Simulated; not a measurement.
Zinc-blende BeSe was calculated with r²SCANh (plane waves, PAW).

Run with plane-wave cutoff 520 eV, 8×8×8 k mesh, Fermi–Dirac smearing 0.01 eV, scalar-relativistic PAW data made under PBE.

Response to compression and expansion:

| V (Å³/atom) | P (GPa) | direct gap at Γ (eV) | smallest gap on the k mesh (eV) |
|---|---|---|---|
| 16.268 | 4.56 | 6.058 | 3.526 |
| 16.696 | 2.13 | 5.842 | 3.585 |
| 16.948 | 0.83 | 5.719 | 3.618 |
| 17.552 | -1.93 | 5.438 | 3.690 |
| 17.980 | -3.62 | 5.248 | 3.737 |

The fundamental gap (3.64 eV at the equilibrium volume, on the SCF mesh) lies elsewhere than Γ–Γ.

Spin–orbit coupling is not included.
